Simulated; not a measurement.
`CC/C(O)=C/F` + NH₃ → `N/C(O)=C\F` + ethane  (substitution at a C–C bond)

Isolated molecules relaxed with PBE0-D4/def2-TZVP; ΔE leaves out vibrations. CCSD(T)/CBS is the MP2 limit (def2-TZVPP, def2-QZVPP) plus CCSD(T) − MP2 in def2-TZVPP, frozen cores. This one scheme is used for every species. Double bonds are as drawn, so ΔE can hold a change between cis and trans. DFT in def2-TZVPP. HSE06 is defined as in plane-wave codes. One conformer a species, not always the lowest.

```json
{"level": "revPBE-D4", "ΔE (kJ/mol)": "20.7", "difference from CCSD(T)/CBS": "-10.6"}
{"level": "PBE-QIDH", "ΔE (kJ/mol)": "24.2", "difference from CCSD(T)/CBS": "-7.1"}
{"level": "revPBE", "ΔE (kJ/mol)": "15.2", "difference from CCSD(T)/CBS": "-16.1"}
{"level": "r2SCAN", "ΔE (kJ/mol)": "20.5", "difference from CCSD(T)/CBS": "-10.8"}
{"level": "PBE0", "ΔE (kJ/mol)": "17.8", "difference from CCSD(T)/CBS": "-13.5"}
{"level": "HSE06", "ΔE (kJ/mol)": "17.7", "difference from CCSD(T)/CBS": "-13.6"}
{"level": "MP2/def2-SVP", "ΔE (kJ/mol)": "18.7", "difference from CCSD(T)/CBS": "-12.6"}
{"level": "CCSD(T)/def2-SVP", "ΔE (kJ/mol)": "16.6", "difference from CCSD(T)/CBS": "-14.7"}
{"level": "SCS-MP2/def2-TZVPP", "ΔE (kJ/mol)": "29.0", "difference from CCSD(T)/CBS": "-2.3"}
{"level": "HF/CBS(def2)", "ΔE (kJ/mol)": "17.5", "difference from CCSD(T)/CBS": "-13.8"}
{"level": "CCSD(T)/CBS", "ΔE (kJ/mol)": "31.3", "difference from CCSD(T)/CBS": "0"}
```

Largest T1 diagnostic among the species: 0.012.

Leaving LDA and LC-ωPBE aside and taking each functional with its dispersion term where it has one, the values, not all of them listed here, spread over 4.5 kJ/mol, from PBE-D4 to PBE-QIDH. At CCSD(T), def2-SVP lies −14.7 kJ/mol from the extrapolated value and def2-TZVPP −2.4 kJ/mol.

CCSD(T)/CBS has its own doubt, a few kJ/mol and more with outer-core shells, so smaller differences from it don't rank the levels.

Wall times of runs on species here (4 to 13 atoms): revPBE-D4/def2-TZVPP single point (4 runs), 0.56 to 2.6 s each on 2 to 4 threads; LC-wPBE/def2-TZVPP single point (3 runs), 0.75 to 3.2 s each on 2 to 4 threads; MP2/def2-QZVPP single point (2 runs), 27 to 32 s each on 2 to 4 threads; CCSD(T)/def2-QZVPP single point (2 runs), 10 s to 4.8 min each on 2 threads. They ran on AMD EPYC 7R13 or Arm Neoverse V1 (where recorded). Some hosts were shared, so the times are rough. The program was a development build.
